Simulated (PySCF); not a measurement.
Work out the structure from these simulated measurements.

Formula: C4H6NO; charge +1.

| Property | Result |
| --- | --- |
| Polarisability | 53.8 au [CAM-B3LYP/def2-SVPD] |
| Rotational structure | rotational constants A, B, C: 8.723, 1.959, 1.633 GHz [GFN2-xTB] |
| Triplet | lowest triplet excitation (Tamm–Dancoff): 3.95 eV [TDA CAM-B3LYP/def2-SVPD] |
| 13C NMR | chemical shifts (computed TMS as zero) by class: 181.5 (1 C), 116.2 (1 C), 30.4 (1 C), 24.9 (1 C) ppm [GIAO PBE0/pcSseg-1] |
| NMR, other nuclei | isotropic shieldings of nuclei other than C and H, by class: 83 (1 N), -361 (1 O) ppm [GIAO PBE0/pcSseg-1] |
| UV, strongest line | among the 8 lowest singlet transitions: S2 at 5.89 eV (210 nm, f = 0.107) [TDDFT CAM-B3LYP/def2-SVPD] |

Gas-phase values; electronic properties from PySCF, density fitting. Levels stand in brackets. One conformer (not necessarily the lowest) at the GFN2-xTB geometry, without solvent, vibrations or thermal averaging. NMR classes are plain means over equivalent atoms (diastereotopic ones count apart unless rotation or inversion swaps them), as if these changed places fast.

Question: Propose a structure and show how it fits.

Answer: Numbering: `[CH3:1][N+:2]#[C:3][CH2:4][CH:5]=[O:6]`. 4 carbons fall into 4 classes; from least to most shielded: aldehyde carbon [C5] (181.5 ppm), triply bonded carbon [C3] (116.2 ppm), sp3 carbon next to a carbonyl [C4] (30.4 ppm), N-methyl carbon [C1] (24.9 ppm). The other shieldings belong to: 83 ppm, nitrogen bonded to 2 C [N2]; -361 ppm, aldehyde oxygen [O6]. By its constants the optimised geometry is an asymmetric top. Structure: `C[N+]#CCC=O`. Computed isomers that give other values at the same levels: `C[n+]1ccoc1` (13C chemical shifts (computed TMS as zero) by class: 157.9 (1 C), 154.5 (1 C), 132.5 (1 C), 35.4 (1 C) ppm). The assignments are read from this structure; whether some other isomer fits the data as well wasn't checked.

Shape of the structure used: `[CH3:1][N+:2]#[C:3][CH2:4][CH:5]=[O:6]`: C3–C4–C5–O6 0°.

Wall-clock times with 12 atoms in the input: PBE0/pcSseg-1 NMR shielding (2 runs), 11 to 12 s each; TDDFT CAM-B3LYP/def2-SVPD, 23 s. They ran on one thread of Intel Xeon Platinum 8559C (where recorded). This isn't a like-for-like benchmark. Some hosts were shared, so the times are rough.
